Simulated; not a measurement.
The input, for the program:

```yaml
crystal:
  periodic: [false, false, false]
  atoms:
    - {symbol: Al, position_ang: [0.000000, 0.000000, 0.718558]}
    - {symbol: N, position_ang: [0.000000, 0.000000, -1.184814]}
    - {symbol: H, position_ang: [0.000000, -1.731178, 0.391627]}
    - {symbol: H, position_ang: [0.000000, 1.731178, 0.391627]}
    - {symbol: H, position_ang: [-0.826335, 0.000000, -1.776862]}
    - {symbol: H, position_ang: [0.826335, 0.000000, -1.776862]}
basis:
  gaussian: {orbitals: "6-31G*"}
magnetization: {spin_polarized: false}
correlation: {method: bccd_t, electrons: valence}
output: {forces: true}
```

```sh
$ dft run in.yaml --threads 1 --pin off --events-out ev --progress --plain --max-ram 2393MiB
```

Output:

```
430 factors; integrals over basis functions are off by at most 9.6e-4 eV
mean field evaluation 1: about -8120.4895 eV, gradient 3.8e1 eV
mean field evaluation 2: about -8120.4946 eV, gradient 3.8e1 eV
mean field evaluation 4: about -8123.8167 eV, gradient 1.9e0 eV
mean field evaluation 8: about -8123.8376 eV, gradient 5.7e-4 eV
mean field evaluation 16: about -8123.8369 eV, gradient 2.9e-1 eV
mean field -8123.83761299 eV, -298.5455257426 hartree, gradient 5.6e-7 eV, S^2 0.000000; 0 other end points of the search recorded, 0 dependent functions left out; unrestricted orbitals would lower it
6 core orbitals not correlated: weight in the atoms' cores, before any rotation towards them, 1.000 or more for the frozen orbitals, at most 0.000 for the correlated occupied ones
reference -8123.83761299 eV, -298.5455257426 hartree; 6, 6 occupied and 30, 30 virtual orbitals, 430 factors
second order -6.20342709 eV of doubles, -0.00000000 eV of singles
cycle   1  -6.73164815 eV  change   -5.3e-1 eV  update   8.2e-2
cycle   2  -7.06337860 eV  change   -3.3e-1 eV  update   3.6e-2
cycle   3  -7.11035939 eV  change   -4.7e-2 eV  update   1.5e-2
cycle   4  -7.10275896 eV  change    7.6e-3 eV  update   6.4e-3
cycle   5  -7.10296879 eV  change   -2.1e-4 eV  update   3.4e-3
cycle   6  -7.10385819 eV  change   -8.9e-4 eV  update   1.6e-3
cycle   7  -7.10358062 eV  change    2.8e-4 eV  update   4.5e-4
cycle   8  -7.10378419 eV  change   -2.0e-4 eV  update   1.6e-4
cycle   9  -7.10386169 eV  change   -7.7e-5 eV  update   5.0e-5
cycle  10  -7.10387216 eV  change   -1.0e-5 eV  update   1.7e-5
cycle  11  -7.10387361 eV  change   -1.4e-6 eV  update   6.8e-6
cycle  12  -7.10387291 eV  change    7.0e-7 eV  update   2.3e-6
perturbative correction -0.15800163 eV, -0.0058064529 hartree
the calculation of the forces begins
Total energy: -8131.09948754 eV, -298.8123947098 hartree
Atom 0 at     0.000000     0.000000     0.718558 Å, force     0.000000    -0.000000    -3.928569 eV/Å
Atom 1 at     0.000000     0.000000    -1.184814 Å, force    -0.000000     0.000000     0.051078 eV/Å
Atom 2 at     0.000000    -1.731178     0.391627 Å, force     0.000000     0.735880     1.954108 eV/Å
Atom 3 at     0.000000     1.731178     0.391627 Å, force     0.000000    -0.735880     1.954108 eV/Å
Atom 4 at    -0.826335     0.000000    -1.776862 Å, force     0.035551     0.000000    -0.015362 eV/Å
Atom 5 at     0.826335     0.000000    -1.776862 Å, force    -0.035551     0.000000    -0.015362 eV/Å
Dipole moment:    -0.000000    -0.000000     0.393073 e Å
```

Forces (eV/Å):
```
Al   0.000  0.000 -3.929
N    0.000  0.000  0.051
H    0.000  0.736  1.954
H    0.000 -0.736  1.954
H    0.036  0.000 -0.015
H   -0.036  0.000 -0.015
```

Ran on 1 thread of Arm Neoverse V1, shared host: 1.5 s wall, 0.11 GiB peak host memory.
